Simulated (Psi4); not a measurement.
**CH3NSi (SMILES [H][Si]([H])([H])C#N) at r2SCAN50/STO-3G (Cholesky decomposition)**

Aim: the vertical ionisation energy of CH3NSi at r2SCAN50/STO-3G (Cholesky decomposition), from 2 runs. 

The results are computed with Psi4 1.11.

5 further runs of the same task are left out: 1 that didn't finish, 4 set aside as unsound or not needed.

## 1. The molecule

The species is CH3NSi (6 atoms), meant as a singlet with charge 0. SMILES: `[H][Si]([H])([H])C#N`. Geometry: relaxed at GFN2-xTB.

Bond lengths: Si1–C2 1.866 Å, C2–N3 1.145 Å, Si1–H4 1.462 Å, Si1–H5 1.461 Å, Si1–H6 1.462 Å. Angles: Si1–C2–N3 179.6°, C2–Si1–H4 106.2°, C2–Si1–H5 106.3°, C2–Si1–H6 106.3°, H4–Si1–H5 112.5°, H4–Si1–H6 112.5°, H5–Si1–H6 112.4°.

## 2. The energy at r2SCAN50/STO-3G (Cholesky decomposition)

Contents of job.inp:

```
memory 1600 MB

molecule geom {
  0 1
  Si    -0.005910     0.005310    -0.607820
  C      0.007280    -0.009780     1.257730
  N      0.023780    -0.021100     2.402800
  H      1.395010     0.016460    -1.024950
  H     -0.715770     1.218710    -1.003950
  H     -0.704390    -1.209600    -1.023800
}

set globals {
  basis    STO-3G
  scf_type cd
}

e_tot = energy('r2scan50')
```

On the command line:

```console
$ psi4 -i job.inp -o job.out -n 1
```

job.out:

```text
[...]
  Running in c1 symmetry.
[...]
  Nuclear repulsion =   82.887837989854177
[...]
  Multiplicity = 1
[...]
  Nalpha       = 15
  Nbeta        = 15
[...]
    Number of basis functions: 22
[...]
   @RKS iter   1:  -379.41683709684798   -1.74910e+00   1.73896e-02 ADIIS/DIIS
[...]
   @RKS iter   7:  -379.50327809286296   -2.57143e-09   1.38827e-07 DIIS
[...]
    Orbital Energies [Eh]
    ---------------------
    Doubly Occupied:
       1A    -66.579826     2A    -14.652577     3A    -10.422666
       4A     -5.550765     5A     -3.714433     6A     -3.713375
       7A     -3.713369     8A     -0.997227     9A     -0.660014
      10A     -0.474978    11A     -0.412814    12A     -0.412726
      13A     -0.343708    14A     -0.340361    15A     -0.340333
[...]
  @RKS Final Energy:  -379.50327809286296
   => Energetics <=
    Nuclear Repulsion Energy =             82.8878379898541766
    One-Electron Energy =                -688.5565797757842574
    Two-Electron Energy =                 243.8335979318495390
    DFT Exchange-Correlation Energy =     -17.6681342387824714
    Empirical Dispersion Energy =           0.0000000000000000
    VV10 Nonlocal Energy =                  0.0000000000000000
    Total Energy =                       -379.5032780928629563
[...]
 Multipole Moments:
 ------------------------------------------------------------------------------------
     Multipole            Electronic (a.u.)      Nuclear  (a.u.)        Total (a.u.)
 ------------------------------------------------------------------------------------
 L = 1.  Multiply by 2.5417464519 to convert [e a0] to [Debye]
 Dipole X            :          0.0210005           -0.0351824           -0.0141819
 Dipole Y            :         -0.0239511            0.0359941            0.0120430
 Dipole Z            :          2.8979728           -4.3054485           -1.4074756
 Magnitude           :                                                    1.4075986
[...]
```

It took 3 s on 1 thread of Intel Xeon 6975P-C (Granite Rapids), shared host; peak memory 0.39 GiB.

## 3. The doublet cation at the same level

Contents of input.inp:

```
memory 1600 mb

molecule {
  1 2
  Si    -0.005910     0.005310    -0.607820
  C      0.007280    -0.009780     1.257730
  N      0.023780    -0.021100     2.402800
  H      1.395010     0.016460    -1.024950
  H     -0.715770     1.218710    -1.003950
  H     -0.704390    -1.209600    -1.023800
}

set globals {
  reference uks
  scf_type cd
}

energy_value = energy('r2scan50/STO-3G')
print_variables()
```

On the command line:

```console
$ psi4 -n 1 input.inp input.out
```

input.out:

```text
[...]
  Running in c1 symmetry.
[...]
  Nuclear repulsion =   82.887837989854177
[...]
  Multiplicity = 2
[...]
  Nalpha       = 15
  Nbeta        = 14
[...]
    Number of basis functions: 22
[...]
   @UKS iter   1:  -378.96908927681585   -1.30135e+00   1.82075e-02 ADIIS/DIIS
[...]
   @UKS iter  18:  -379.09118003747363   -7.57376e-09   9.54822e-07 DIIS
[...]
   @S^2 Observed:                7.598810465E-01
[...]
    Orbital Energies [Eh]
    ---------------------
    Alpha Occupied:
       1A    -66.862001     2A    -15.121290     3A    -10.867287
       4A     -5.829290     5A     -3.993164     6A     -3.992774
       7A     -3.990278     8A     -1.427847     9A     -0.952662
      10A     -0.784097    11A     -0.772744    12A     -0.734229
      13A     -0.701019    14A     -0.663453    15A     -0.636503
    Alpha Virtual:
      16A     -0.182044    17A     -0.146700    18A     -0.001371
      19A      0.084228    20A      0.155605    21A      0.171490
      22A      0.652348
[...]
  @UKS Final Energy:  -379.09118003747363
   => Energetics <=
    Nuclear Repulsion Energy =             82.8878379898541766
    One-Electron Energy =                -678.8644297388077575
    Two-Electron Energy =                 234.2775184048369681
    DFT Exchange-Correlation Energy =     -17.3921066933570998
    Empirical Dispersion Energy =           0.0000000000000000
    VV10 Nonlocal Energy =                  0.0000000000000000
    Total Energy =                       -379.0911800374736345
[...]
 Multipole Moments:
 ------------------------------------------------------------------------------------
     Multipole            Electronic (a.u.)      Nuclear  (a.u.)        Total (a.u.)
 ------------------------------------------------------------------------------------
 L = 1.  Multiply by 2.5417464519 to convert [e a0] to [Debye]
 Dipole X            :         -0.0765928           -0.0351824           -0.1117752
 Dipole Y            :         -0.1448419            0.0359941           -0.1088478
 Dipole Z            :          3.3983962           -4.3054485           -0.9070522
 Magnitude           :                                                    0.9203724
[...]
```

Run time: 6.9 s. Hardware: 1 thread of Intel Xeon 6975P-C (Granite Rapids), shared host; peak memory 0.39 GiB.

## 4. Summary of results

At r2SCAN50/STO-3G (Cholesky decomposition):

| quantity | value |
| --- | --- |
| singlet CH3NSi: total energy | -379.50328 Eh |
| singlet CH3NSi: dipole moment | 3.58 D |
| singlet CH3NSi: HOMO energy | -9.26 eV |
| singlet CH3NSi: LUMO energy | 5.90 eV |
| singlet CH3NSi: HOMO–LUMO gap | 15.16 eV |
| doublet cation: total energy | -379.09118 Eh |
| doublet cation: HOMO energy (highest over α and β) | -17.01 eV |
| doublet cation: LUMO energy (lowest over α and β) | -13.07 eV |
| doublet cation: ⟨S²⟩ | 0.760 |
| vertical ionisation energy (to the doublet cation) | 11.214 eV |

In words: The vertical ionisation energy comes to 11.21 eV (1082 kJ/mol). The negative HOMO energy of the first species, 9.26 eV, lies 1.95 eV below that difference. In a minimal basis such a difference can be off by several eV, whatever the method.
